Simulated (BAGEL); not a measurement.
**doublet [C3H4O2]+: levels of theory compared**

Wanted: a comparison of 4 runs (UHF/STO-3G, ROHF/6-31G*, ROHF/def2-SVP, UHF/def2-SVP) of doublet [C3H4O2]+. 

The calculation is run with BAGEL 1.2.2.

### Step 1. The structure to begin with

[C3H4O2]+: 9 atoms, total charge +1, spin state doublet. As SMILES of the parent species, `O=C/C=C\O`. The shape is that of a PBE0-D4/def2-TZVP optimisation. This is one conformer, not always the lowest. That shape belongs to the parent species and isn't relaxed for this state.

Bond lengths: O1–C2 1.235 Å, C2–C3 1.428 Å, C3–C4 1.361 Å, C4–O5 1.306 Å, C2–H6 1.103 Å, C3–H7 1.080 Å, C4–H8 1.088 Å, O5–H9 1.010 Å. Angles: O1–C2–C3 123.3°, C2–C3–C4 118.6°, C3–C4–O5 123.5°, O1–C2–H6 118.9°, C3–C2–H6 117.8°, C2–C3–H7 120.8°, C4–C3–H7 120.6°, C3–C4–H8 122.4°, O5–C4–H8 114.1°, C4–O5–H9 105.2°.

### Step 2. The energy at UHF/STO-3G (density fitting with qzvpp-jkfit) (run 1)

File job.json:

```json
{ "bagel" : [

{
  "title" : "molecule",
  "basis" : "sto-3g",
  "df_basis" : "qzvpp-jkfit",
  "angstrom" : true,
  "geometry" : [
    { "atom" : "O", "xyz" : [      -0.705100,       1.593700,       0.176500 ] },
    { "atom" : "C", "xyz" : [       0.445800,       1.145900,       0.180700 ] },
    { "atom" : "C", "xyz" : [       0.748800,      -0.238600,       0.008600 ] },
    { "atom" : "C", "xyz" : [      -0.279100,      -1.113300,      -0.170200 ] },
    { "atom" : "O", "xyz" : [      -1.534500,      -0.755100,      -0.193000 ] },
    { "atom" : "H", "xyz" : [       1.287900,       1.843400,       0.323800 ] },
    { "atom" : "H", "xyz" : [       1.771200,      -0.587100,       0.019200 ] },
    { "atom" : "H", "xyz" : [      -0.119600,      -2.180300,      -0.307200 ] },
    { "atom" : "H", "xyz" : [      -1.526800,       0.245100,      -0.055400 ] }
  ]
},

{ "title" : "uhf", "charge" : 1, "nopen" : 1 },

{ "title" : "print", "file" : "orbitals.molden", "orbitals" : true }

]}
```

Launch:

```
BAGEL_NUM_THREADS=1 BAGEL job.json > job.out
```

What it wrote:

```text
* using 1 threads per process

  ===============================================================
  ===============================================================

  *** Geometry ***

  { "atom" : "O", "xyz" : [     -1.332446,      3.011657,      0.333537 ] },
  { "atom" : "C", "xyz" : [      0.842440,      2.165437,      0.341474 ] },
  { "atom" : "C", "xyz" : [      1.415027,     -0.450889,      0.016252 ] },
  { "atom" : "C", "xyz" : [     -0.527423,     -2.103832,     -0.321631 ] },
  { "atom" : "O", "xyz" : [     -2.899785,     -1.426932,     -0.364717 ] },
  { "atom" : "H", "xyz" : [      2.433778,      3.483521,      0.611893 ] },
  { "atom" : "H", "xyz" : [      3.347083,     -1.109458,      0.036283 ] },
  { "atom" : "H", "xyz" : [     -0.226011,     -4.120170,     -0.580524 ] },
  { "atom" : "H", "xyz" : [     -2.885234,      0.463172,     -0.104691 ] },

  Number of auxiliary basis functions:      451

  Since a DF basis is specified, we compute 2- and 3-index integrals:
    o Being stored without compression. Storage requirement is 0.003 GB

  Number of basis functions:       29
  Number of electrons      :       38

    * METHOD: MOLECULE                             0.10

  *** Open-shell HF ***

  === Nuclear Repulsion ===
   166.6398082011

      * DIIS with orbital gradients will be used.

  === UHF iteration (sto-3g) ===
      0       -261.70203701          0.05503495           0.02
      1       -261.83268550          0.04087931           0.02
      2       -261.89012896          0.02561858           0.02
      3       -261.92807191          0.00192046           0.02
      4       -261.93414277          0.00161963           0.02
      5       -261.93732608          0.00151752           0.02
      6       -261.94260443          0.00144151           0.02
      7       -261.95335944          0.00070672           0.02
      8       -261.95348713          0.00053773           0.02
      9       -261.95343378          0.00043939           0.02
     10       -261.95374150          0.00028355           0.02
     11       -261.95389062          0.00010188           0.02
     12       -261.95391202          0.00003401           0.02
     13       -261.95391422          0.00001475           0.02
     14       -261.95391475          0.00000767           0.02
     15       -261.95391486          0.00000293           0.02
     16       -261.95391487          0.00000070           0.02
     17       -261.95391487          0.00000020           0.02
     18       -261.95391487          0.00000012           0.02
     19       -261.95391487          0.00000009           0.02
     20       -261.95391487          0.00000007           0.02
     21       -261.95391487          0.00000006           0.02
     22       -261.95391487          0.00000004           0.02
     23       -261.95391487          0.00000003           0.02
     24       -261.95391487          0.00000001           0.02
     25       -261.95391487          0.00000001           0.02
    * SCF iteration converged.

    * S^2 (UHF) is 1.2771

    * Permanent dipole moment:
           (   -0.466112,     0.806844,     0.084016) a.u.

    * METHOD: UHF                                  0.60

    * METHOD: PRINT                                0.00

  ===============================================================
```

Wall time 1.1 s (1 thread of Intel Xeon 6975P-C (Granite Rapids), shared host); peak memory 0.078 GiB.

### Step 3. A single-point energy at ROHF/6-31G(d) (density fitting with qzvpp-jkfit, spherical functions) (run 2)

File input.json:

```json
{ "bagel" : [

{
  "title" : "molecule",
  "basis" : "6-31gs.json",
  "df_basis" : "qzvpp-jkfit",
  "angstrom" : true,
  "geometry" : [
    { "atom" : "O", "xyz" : [      -0.705100,       1.593700,       0.176500 ] },
    { "atom" : "C", "xyz" : [       0.445800,       1.145900,       0.180700 ] },
    { "atom" : "C", "xyz" : [       0.748800,      -0.238600,       0.008600 ] },
    { "atom" : "C", "xyz" : [      -0.279100,      -1.113300,      -0.170200 ] },
    { "atom" : "O", "xyz" : [      -1.534500,      -0.755100,      -0.193000 ] },
    { "atom" : "H", "xyz" : [       1.287900,       1.843400,       0.323800 ] },
    { "atom" : "H", "xyz" : [       1.771200,      -0.587100,       0.019200 ] },
    { "atom" : "H", "xyz" : [      -0.119600,      -2.180300,      -0.307200 ] },
    { "atom" : "H", "xyz" : [      -1.526800,       0.245100,      -0.055400 ] }
  ]
},

{
  "title" : "rohf",
  "charge" : 1,
  "nopen" : 1
},

{
  "title" : "print",
  "file" : "orbitals.molden",
  "orbitals" : true
}

]}
```

The basis set 6-31G* is read from a file made from the Basis Set Exchange's data (not shown).

Launch:

```
BAGEL_NUM_THREADS=1 BAGEL input.json > input.out
```

What it wrote:

```text
* using 1 threads per process

  ===============================================================
  ===============================================================

  *** Geometry ***

  { "atom" : "O", "xyz" : [     -1.332446,      3.011657,      0.333537 ] },
  { "atom" : "C", "xyz" : [      0.842440,      2.165437,      0.341474 ] },
  { "atom" : "C", "xyz" : [      1.415027,     -0.450889,      0.016252 ] },
  { "atom" : "C", "xyz" : [     -0.527423,     -2.103832,     -0.321631 ] },
  { "atom" : "O", "xyz" : [     -2.899785,     -1.426932,     -0.364717 ] },
  { "atom" : "H", "xyz" : [      2.433778,      3.483521,      0.611893 ] },
  { "atom" : "H", "xyz" : [      3.347083,     -1.109458,      0.036283 ] },
  { "atom" : "H", "xyz" : [     -0.226011,     -4.120170,     -0.580524 ] },
  { "atom" : "H", "xyz" : [     -2.885234,      0.463172,     -0.104691 ] },

  Number of auxiliary basis functions:      451

  Since a DF basis is specified, we compute 2- and 3-index integrals:
    o Being stored without compression. Storage requirement is 0.022 GB

  Number of basis functions:       78
  Number of electrons      :       38

    * METHOD: MOLECULE                             0.14

  *** Open-shell HF ***

  === Nuclear Repulsion ===
   166.6398082011

      * DIIS with orbital gradients will be used.

  === ROHF iteration (6-31gs.json) ===
      0       -265.03835041          0.04786026           0.08
      1       -265.13781770          0.04210685           0.08
      2       -265.19069013          0.03394770           0.09
      3       -265.30527780          0.00179591           0.08
      4       -265.30577101          0.00084658           0.08
      5       -265.30603556          0.00041583           0.09
      6       -265.30612357          0.00017806           0.11
      7       -265.30616296          0.00007473           0.08
      8       -265.30618355          0.00002340           0.08
      9       -265.30619416          0.00001069           0.08
     10       -265.30619495          0.00000786           0.08
     11       -265.30619548          0.00000257           0.08
     12       -265.30619537          0.00000126           0.08
     13       -265.30619548          0.00000064           0.08
     14       -265.30619550          0.00000032           0.08
     15       -265.30619554          0.00000013           0.08
     16       -265.30619556          0.00000005           0.08
     17       -265.30619558          0.00000003           0.08
     18       -265.30619558          0.00000001           0.08
     19       -265.30619558          0.00000001           0.08
    * SCF iteration converged.

    * S^2 (ROHF) is 0.7500

    * Permanent dipole moment:
           (   -1.743020,     1.170203,     0.060870) a.u.

    * METHOD: ROHF                                 1.77

    * METHOD: PRINT                                0.01

  ===============================================================
```

Run time: 2.2 s. Hardware: 1 thread of Intel Xeon 6975P-C (Granite Rapids), shared host; peak memory 0.098 GiB.

### Step 4. The energy at ROHF/def2-SVP (density fitting with qzvpp-jkfit) (run 3)

File job.json:

```json
{ "bagel": [

{
  "title": "molecule",
  "basis": "svp",
  "df_basis": "qzvpp-jkfit",
  "angstrom": true,
  "geometry": [
    { "atom": "O", "xyz": [   -0.705100,    1.593700,    0.176500 ] },
    { "atom": "C", "xyz": [    0.445800,    1.145900,    0.180700 ] },
    { "atom": "C", "xyz": [    0.748800,   -0.238600,    0.008600 ] },
    { "atom": "C", "xyz": [   -0.279100,   -1.113300,   -0.170200 ] },
    { "atom": "O", "xyz": [   -1.534500,   -0.755100,   -0.193000 ] },
    { "atom": "H", "xyz": [    1.287900,    1.843400,    0.323800 ] },
    { "atom": "H", "xyz": [    1.771200,   -0.587100,    0.019200 ] },
    { "atom": "H", "xyz": [   -0.119600,   -2.180300,   -0.307200 ] },
    { "atom": "H", "xyz": [   -1.526800,    0.245100,   -0.055400 ] }
  ]
},
{ "title": "rohf", "charge": 1, "nopen": 1 },
{ "title": "print", "file": "orbitals.molden", "orbitals": true }

]}
```

Launch:

```
BAGEL_NUM_THREADS=1 BAGEL job.json > job.out
```

What it wrote:

```text
* using 1 threads per process

  ===============================================================
  ===============================================================

  *** Geometry ***

  { "atom" : "O", "xyz" : [     -1.332446,      3.011657,      0.333537 ] },
  { "atom" : "C", "xyz" : [      0.842440,      2.165437,      0.341474 ] },
  { "atom" : "C", "xyz" : [      1.415027,     -0.450889,      0.016252 ] },
  { "atom" : "C", "xyz" : [     -0.527423,     -2.103832,     -0.321631 ] },
  { "atom" : "O", "xyz" : [     -2.899785,     -1.426932,     -0.364717 ] },
  { "atom" : "H", "xyz" : [      2.433778,      3.483521,      0.611893 ] },
  { "atom" : "H", "xyz" : [      3.347083,     -1.109458,      0.036283 ] },
  { "atom" : "H", "xyz" : [     -0.226011,     -4.120170,     -0.580524 ] },
  { "atom" : "H", "xyz" : [     -2.885234,      0.463172,     -0.104691 ] },

  Number of auxiliary basis functions:      451

  Since a DF basis is specified, we compute 2- and 3-index integrals:
    o Being stored without compression. Storage requirement is 0.029 GB

  Number of basis functions:       90
  Number of electrons      :       38

    * METHOD: MOLECULE                             0.15

  *** Open-shell HF ***

  === Nuclear Repulsion ===
   166.6398082011

      * DIIS with orbital gradients will be used.

  === ROHF iteration (svp) ===
      0       -264.89011104          0.03598789           0.16
      1       -264.98709899          0.03024762           0.11
      2       -265.02443672          0.02430667           0.10
      3       -265.10321808          0.00150259           0.10
      4       -265.10375213          0.00068267           0.10
      5       -265.10401968          0.00036322           0.10
      6       -265.10410967          0.00013996           0.10
      7       -265.10415561          0.00005537           0.10
      8       -265.10417674          0.00002135           0.09
      9       -265.10418455          0.00000893           0.10
     10       -265.10418531          0.00000580           0.10
     11       -265.10418579          0.00000231           0.10
     12       -265.10418578          0.00000096           0.11
     13       -265.10418587          0.00000051           0.10
     14       -265.10418592          0.00000025           0.10
     15       -265.10418594          0.00000013           0.11
     16       -265.10418597          0.00000005           0.10
     17       -265.10418598          0.00000003           0.10
     18       -265.10418599          0.00000002           0.10
     19       -265.10418599          0.00000001           0.10
    * SCF iteration converged.

    * S^2 (ROHF) is 0.7500

    * Permanent dipole moment:
           (   -1.743294,     1.184359,     0.062781) a.u.

    * METHOD: ROHF                                 2.22

    * METHOD: PRINT                                0.01

  ===============================================================
```

It took 2.7 s on 1 thread of Intel Xeon 6975P-C (Granite Rapids), shared host; peak memory 0.11 GiB.

### Step 5. The energy at UHF/def2-SVP (density fitting with qzvpp-jkfit) (run 4)

File input.json:

```json
{ "bagel": [

{
  "title": "molecule",
  "basis": "svp",
  "df_basis": "qzvpp-jkfit",
  "angstrom": "true",
  "geometry": [
    { "atom": "O", "xyz": [   -0.705100,    1.593700,    0.176500 ] },
    { "atom": "C", "xyz": [    0.445800,    1.145900,    0.180700 ] },
    { "atom": "C", "xyz": [    0.748800,   -0.238600,    0.008600 ] },
    { "atom": "C", "xyz": [   -0.279100,   -1.113300,   -0.170200 ] },
    { "atom": "O", "xyz": [   -1.534500,   -0.755100,   -0.193000 ] },
    { "atom": "H", "xyz": [    1.287900,    1.843400,    0.323800 ] },
    { "atom": "H", "xyz": [    1.771200,   -0.587100,    0.019200 ] },
    { "atom": "H", "xyz": [   -0.119600,   -2.180300,   -0.307200 ] },
    { "atom": "H", "xyz": [   -1.526800,    0.245100,   -0.055400 ] }
  ]
},
{
  "title": "uhf",
  "charge": 1,
  "nopen": 1
},
{
  "title": "print",
  "file": "orbitals.molden",
  "orbitals": "true"
}

]}
```

Launch:

```
BAGEL_NUM_THREADS=1 BAGEL input.json > input.out
```

What it wrote:

```text
* using 1 threads per process

  ===============================================================
  ===============================================================

  *** Geometry ***

  { "atom" : "O", "xyz" : [     -1.332446,      3.011657,      0.333537 ] },
  { "atom" : "C", "xyz" : [      0.842440,      2.165437,      0.341474 ] },
  { "atom" : "C", "xyz" : [      1.415027,     -0.450889,      0.016252 ] },
  { "atom" : "C", "xyz" : [     -0.527423,     -2.103832,     -0.321631 ] },
  { "atom" : "O", "xyz" : [     -2.899785,     -1.426932,     -0.364717 ] },
  { "atom" : "H", "xyz" : [      2.433778,      3.483521,      0.611893 ] },
  { "atom" : "H", "xyz" : [      3.347083,     -1.109458,      0.036283 ] },
  { "atom" : "H", "xyz" : [     -0.226011,     -4.120170,     -0.580524 ] },
  { "atom" : "H", "xyz" : [     -2.885234,      0.463172,     -0.104691 ] },

  Number of auxiliary basis functions:      451

  Since a DF basis is specified, we compute 2- and 3-index integrals:
    o Being stored without compression. Storage requirement is 0.029 GB

  Number of basis functions:       90
  Number of electrons      :       38

    * METHOD: MOLECULE                             0.16

  *** Open-shell HF ***

  === Nuclear Repulsion ===
   166.6398082011

      * DIIS with orbital gradients will be used.

  === UHF iteration (svp) ===
      0       -264.89011104          0.03598789           0.11
      1       -264.99604299          0.02978367           0.10
      2       -265.03780967          0.02341491           0.10
      3       -265.11065813          0.00137790           0.10
      4       -265.11269362          0.00070239           0.10
      5       -265.11353772          0.00046341           0.10
      6       -265.11454864          0.00040017           0.11
      7       -265.11553653          0.00037946           0.10
      8       -265.11719911          0.00032275           0.10
      9       -265.11848863          0.00027586           0.10
     10       -265.11888645          0.00017519           0.10
     11       -265.11888082          0.00013201           0.10
     12       -265.11894105          0.00008345           0.10
     13       -265.11899874          0.00005564           0.10
     14       -265.11900588          0.00003597           0.10
     15       -265.11901072          0.00002825           0.09
     16       -265.11901520          0.00001546           0.12
     17       -265.11901669          0.00000969           0.10
     18       -265.11901695          0.00000759           0.10
     19       -265.11901717          0.00000603           0.10
     20       -265.11901738          0.00000373           0.10
     21       -265.11901745          0.00000189           0.10
     22       -265.11901746          0.00000131           0.11
     23       -265.11901746          0.00000053           0.10
     24       -265.11901746          0.00000026           0.10
     25       -265.11901746          0.00000024           0.10
     26       -265.11901746          0.00000013           0.10
     27       -265.11901747          0.00000005           0.10
     28       -265.11901747          0.00000002           0.10
     29       -265.11901747          0.00000001           0.10
     30       -265.11901747          0.00000001           0.11
    * SCF iteration converged.

    * S^2 (UHF) is 0.9820

    * Permanent dipole moment:
           (   -1.440265,     1.027577,     0.058610) a.u.

    * METHOD: UHF                                  3.25

    * METHOD: PRINT                                0.01

  ===============================================================
```

Wall time 3.9 s (1 thread of Intel Xeon 6975P-C (Granite Rapids), shared host); peak memory 0.11 GiB.

### Step 6. Overview of the runs

| run | level | energy (Eh) | ⟨S²⟩ | wall time |
| --- | --- | --- | --- | --- |
| 1 | UHF/STO-3G (density fitting with qzvpp-jkfit) | -261.953915 | 1.277 | 1.1 s |
| 2 | ROHF/6-31G* (density fitting with qzvpp-jkfit, spherical functions) | -265.306196 | 0.750 | 2.2 s |
| 3 | ROHF/def2-SVP (density fitting with qzvpp-jkfit) | -265.104186 | 0.750 | 2.7 s |
| 4 | UHF/def2-SVP (density fitting with qzvpp-jkfit) | -265.119017 | 0.982 | 3.9 s |

### Step 7. What came out

| quantity | value |
| --- | --- |
| run 4: total energy | -265.11902 Eh |
| run 4: ⟨S²⟩ | 0.982 |

In words: In run 1 the basis is minimal, so the values are rough. Spin contamination of the reference: run 1 ⟨S²⟩ = 1.28, run 4 ⟨S²⟩ = 0.98. All runs together took 9.9 s, the longest 3.9 s.
